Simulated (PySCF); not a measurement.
Some computed properties have been withheld. Give your best values.

Compound: C₅H₈.
SMILES: `C#CCCC`

Conformer (atom-mapped SMILES and torsion angles): `[CH:1]#[C:2][CH2:3][CH2:4][CH3:5]`: C2–C3–C4–C5 180°.

| property | level | value |
| --- | --- | --- |
| point group of the GFN2-xTB geometry | GFN2-xTB | ? |
| rotational constants A, B, C of the GFN2-xTB geometry | GFN2-xTB | ? |
| dipole moment | CAM-B3LYP/def2-SVPD | 0.85 D |
| HOMO energy | CAM-B3LYP/def2-SVPD | -9.06 eV |
| LUMO energy | CAM-B3LYP/def2-SVPD | 1.34 eV |
| lowest singlet excitation | TDDFT CAM-B3LYP/def2-SVPD | ? |
| strongest line among the 8 lowest singlet transitions | TDDFT CAM-B3LYP/def2-SVPD | ? |
| lowest triplet excitation (Tamm–Dancoff) | TDA CAM-B3LYP/def2-SVPD | ? |
| static isotropic polarisability | CAM-B3LYP/def2-SVPD | 59.2 au |
| electronic spatial extent ⟨r²⟩ about the centre of nuclear charge | CAM-B3LYP/def2-SVPD | ? |

The electronic properties come from PySCF, for the isolated species, density fitting.

(1) What is the lowest singlet excitation?

(2) What are the rotational constants A, B, C of the GFN2-xTB geometry?

(3) Give the lowest triplet excitation (Tamm–Dancoff).

(4) What is the strongest line among the 8 lowest singlet transitions?

(5) Give the point group of the GFN2-xTB geometry.

(6) What is the electronic spatial extent ⟨r²⟩ about the centre of nuclear charge?

## Answers

(1) 6.70 eV (185 nm, f = 0.000).

(2) 23.390, 2.274, 2.156 GHz.

(3) 5.55 eV.

(4) S4 at 7.53 eV (165 nm, f = 0.040).

(5) Cs.

(6) 584 bohr².

The principal polarisabilities are 47.7, 50.8 and 79.1 au; their mean is the isotropic value. A dipole of 0.85 D is allowed in Cs, and pure rotational transitions are dipole-allowed. The vertical singlet–triplet gap S1 − T1 is 1.15 eV (TDDFT singlet less Tamm–Dancoff triplet).

For the TDDFT job (CAM-B3LYP/def2-SVPD), the run took 15 s on an Arm Neoverse V2 with one thread (shared host).

One conformer stands for the species.
